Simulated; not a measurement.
We consider chalcopyrite AgAlSe2, described by PBE-D3(BJ) (PAW).

Settings: plane-wave cutoff 520 eV, 8×8×8 k mesh, Fermi–Dirac smearing 0.01 eV, no spin polarisation, scalar-relativistic PAW data made under PBE.

Equation-of-state points:

| V (Å³/atom) | E − E_lowest (meV/atom) | P (GPa) |
|---|---|---|
| 23.255 | 7.70 | 2.651 |
| 23.739 | 1.84 | 1.249 |
| 24.224 | 0.00 | -0.008 |
| 24.708 | 1.75 | -1.133 |
| 25.193 | 6.71 | -2.132 |

Question: Fit the third-order Birch–Murnaghan equation and give B0 and B′.

Answer: V0 = 24.221 Å³/atom, B0 = 59.4 GPa, B′ = 4.6 (fit to the energies at full precision).

Shape and atoms are relaxed at each volume.

Note: the bulk modulus comes from volumes at which shape and atoms were relaxed.

The computed numbers hold no vibrational or temperature effects.
